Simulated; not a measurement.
Redistribution: C2H3N + C4H10S → C2H2S + C4H11N

Species: C2H3N `C#CN`, singlet; C4H10S (isobutyl mercaptan) `CC(C)CS`, singlet; C2H2S (ethynethiol) `C#CS`, singlet; C4H11N (isobutylamine) `CC(C)CN`, singlet. The partners trade NH2 for SH; both sit on C, so the bond types are kept.

Shapes, held fixed at every level: PBE0-D4/def2-TZVP. Flexible molecules stand in one conformer, not always the lowest. Programs: an electronic-structure code. Electronic energies: no zero-point or thermal term.

(1) Estimate ΔE of this reaction.

Answers

(1) The highest level, CCSD(T)/CBS estimate, gives ΔE = +6.5 kJ/mol; the levels span +5.6 to +12.5. The column of differences is taken from that level and isn't an error. No measured value is set beside it here. The CBS estimate extrapolates MP2 from def2-TZVPP and def2-QZVPP and adds CCSD(T) − MP2 in the triple-zeta set, cores frozen.

```
               level                    kind  ΔE (kJ/mol)  less CCSD(T)/CBS estimate
       HF/def2-TZVPP            Hartree–Fock        +11.9                       +5.4
r2SCAN-D4/def2-TZVPP                meta-GGA         +9.1                       +2.6
 B3LYP-D4/def2-TZVPP           global hybrid        +10.4                       +3.9
  PBE0-D4/def2-TZVPP           global hybrid        +12.5                       +6.0
  wB97M-V/def2-TZVPP  range-separated hybrid        +10.4                       +3.9
     CCSD/def2-TZVPP   coupled cluster or CI         +5.6                       -0.9
CCSD(T)/CBS estimate   coupled cluster or CI         +6.5                        0.0
```

Run times: 23 of the runs behind this (inputs of 5 to 16 atoms) took 0.6 s to 16 min of wall time each (median 6.5 s), on 2 to 4 threads of Arm Neoverse V1 (where recorded). Among them: PBE0-D4/def2-TZVPP single point (4 runs), 0.6 to 4 s each; CCSD(T)/def2-TZVPP single point (4 runs), 3.3 s to 16 min each. The times give a sense of scale, and aren't a controlled comparison. Some hosts were shared, so the times are rough. The program was a development build.
